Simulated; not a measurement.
The same path of CH3 + H4Si (9 atoms, charge 0, multiplicity 2) was run twice with different band settings. Lost on the way: H1–Si2. Made: H1–C3.

Theory: UKS revPBE-D4/def2-mTZVP.

Relaxed end points:

```xyz
9
Properties=species:S:1:pos:R:3
H 0.425 0.063 0.235
Si 1.746 0.289 0.903
C -2.185 -0.362 -1.130
H 1.739 1.617 1.597
H 1.995 -0.793 1.908
H 2.838 0.273 -0.122
H -1.996 -1.433 -1.163
H -1.860 0.273 -1.951
H -2.703 0.073 -0.277
```

```xyz
9
Properties=species:S:1:pos:R:3
H -0.894 -0.159 -0.461
Si 2.023 0.332 1.043
C -1.862 -0.310 -0.960
H 1.957 1.669 1.719
H 2.235 -0.765 2.043
H 3.092 0.314 -0.008
H -2.007 -1.380 -1.158
H -1.875 0.244 -1.908
H -2.669 0.055 -0.311
```

Common settings: spring 5.0 eV/Å²; optimiser quadratic models (default); start path through a guess of the saddle point; force threshold 0.03 eV/Å; iteration limit 60; end points relaxed.

| run | movable images | climbing image |
| --- | --- | --- |
| 1 | 9 | yes |
| 2 | 6 | no |

Task: What does each run give, and how far can it be trusted?

Result: Run 1: converged after 23 iterations, highest image 0.123 eV above the first end. A vibrational analysis at the climbing image gives one clearly imaginary mode, 450i cm⁻¹: a first-order saddle point.
Run 2: converged after 24 iterations, highest image 0.124 eV above the first end. No image climbed, so the highest image needn't sit at the top of the path.

Wall times: revPBE-D4/def2-mTZVP relaxation (2 runs, 9 atoms), 6.7 to 12 s each; revPBE-D4/def2-mTZVP vibrational analysis, 36 s; revPBE-D4/def2-mTZVP path search (2 runs, 9 atoms), 2.8 to 4 min each. They ran on 2 threads of Arm Neoverse V1. Each time covers all that its run computed. The hosts were shared, and the program was a development build.
